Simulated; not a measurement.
A nudged elastic band was laid between two geometries of C₃H₅NO (10 atoms, charge 0, multiplicity 1).

The calculation used an electronic-structure code, RKS B3LYP-D4/def2-SVP.

| Item | Value |
| --- | --- |
| movable images | 5 |
| climbing image | yes |
| spring | 5.0 eV/Å² |
| optimiser | quadratic models (default) |
| start path | through a guess of the saddle point |
| force threshold | 0.05 eV/Å |
| iteration limit | 60 |
| end points | relaxed |

First end point:

```xyz
10
Properties=species:S:1:pos:R:3
N -1.546 -1.131 -0.547
C -0.546 -0.702 0.343
C 0.373 0.224 0.084
C 1.563 1.006 0.258
O 0.717 1.074 -0.936
H -2.457 -1.233 -0.105
H -1.631 -0.534 -1.367
H -0.494 -1.230 1.299
H 2.554 0.563 0.092
H 1.551 1.911 0.881
```

Last end point:

```xyz
10
Properties=species:S:1:pos:R:3
N -1.378 -1.041 -0.124
C -0.414 -0.550 0.993
C 0.444 0.248 0.365
C 1.554 1.139 0.192
O 0.703 0.736 -0.931
H -2.340 -0.798 0.130
H -1.191 -0.668 -1.075
H -1.346 -2.064 -0.171
H 2.581 0.751 0.151
H 1.471 2.198 0.473
```

Question: What changes between the two ends?

Answer: Bonds broken: C2–H8. Bonds formed: N1–H8.

Question: Give the energies along the band, and the barrier.

Answer: It converged. The highest image is number 4 of 0 to 6, 3.59 eV above the first end and 1.10 eV above the last; the last end lies 2.50 eV above the first. Neighbouring images differ by up to 1.7 eV, so the band resolves the path poorly. A vibrational analysis at the climbing image gives one clearly imaginary mode, 1619i cm⁻¹: a first-order saddle point. The orbitals stay closed-shell, which can raise the energy where a bond breaks towards radicals; this wasn't checked here.

```tsv
image	path coordinate (Å)	energy (eV)	C2–H8 (Å)	N1–H8 (Å)
0	0.00	0.00	1.09	2.13
1	0.43	0.04	1.09	2.12
2	0.87	0.61	1.08	1.91
3	1.30	2.29	1.12	1.57
4	1.74	3.59	1.34	1.19
5	2.33	2.70	1.90	1.02
6	2.91	2.50	2.13	1.02
```

Question: What is the geometry of the highest image?

Answer: 
```xyz
10
Properties=species:S:1:pos:R:3:forces:R:3
N -1.509 -1.058 -0.291 0.01 0.00 0.01
C -0.468 -0.568 0.766 0.01 0.00 -0.03
C 0.421 0.269 0.254 0.00 -0.02 0.02
C 1.591 1.102 0.222 -0.02 0.00 -0.01
O 0.641 0.998 -0.895 0.01 0.01 0.00
H -2.469 -0.872 -0.005 -0.01 0.00 -0.01
H -1.332 -0.891 -1.289 0.00 0.00 0.00
H -0.966 -1.778 0.487 0.00 0.00 0.01
H 2.580 0.669 0.026 0.00 0.00 0.00
H 1.593 2.077 0.728 0.00 0.00 0.00
```

Run time: 2.3 min on 2 threads of Arm Neoverse V1 (shared host), peak memory 0.19 GiB.
